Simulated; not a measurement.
Reaction: CH6OSi (methoxysilane, SMILES CO[SiH3]) → SiH3 (SMILES [SiH3], doublet) + CH3O (SMILES C[O], doublet) (the O-Si bond breaks)
Each species at its own B3LYP-D3(BJ)/def2-TZVP minimum.

Total energies in hartree. Radicals and triplets start from unrestricted determinants; spin-orbit coupling is neglected. Correlated methods leave the cores frozen. No relativity.

```csv
species,HF/cc-pV(T+d)Z,CCSD(T)/cc-pV(T+d)Z,HF/cc-pV(Q+d)Z,CCSD(T)/cc-pV(Q+d)Z,CCSD(T)/cc-pV(D+d)Z,CCSDT(Q)/cc-pV(D+d)Z
1: CH6OSi (SMILES CO[SiH3]),-405.24271,-405.84373,-405.25597,-405.89319,-405.67372,-405.67543
"2: SiH3 (SMILES [SiH3], doublet)",-290.64257,-290.78856,-290.64619,-290.79897,-290.75358,-290.75426
"3: CH3O (SMILES C[O], doublet)",-114.46570,-114.87469,-114.47449,-114.91011,-114.75483,-114.75595
```

Work out the bond dissociation energy (electronic) in kcal/mol: take Hartree-Fock from cc-pV(Q+d)Z, extrapolate the CCSD(T) correlation energy as X^-3 (X = 3, 4), and add CCSDT(Q) - CCSD(T) in cc-pV(D+d)Z. 1 hartree = 627.51 kcal/mol.


Species 1: correlation (64·(-0.63722) - 27·(-0.60102))/37 = -0.66364; step -0.00171; E1 = -405.25597 + (-0.66364) + (-0.00171) = -405.92132
Species 2: correlation (64·(-0.15278) - 27·(-0.14599))/37 = -0.15773; step -0.00068; E2 = -290.64619 + (-0.15773) + (-0.00068) = -290.80460
Species 3: correlation (64·(-0.43562) - 27·(-0.40899))/37 = -0.45505; step -0.00112; E3 = -114.47449 + (-0.45505) + (-0.00112) = -114.93066
-1·E1 +1·E2 +1·E3 = 0.18606 hartree = 116.8 kcal/mol.
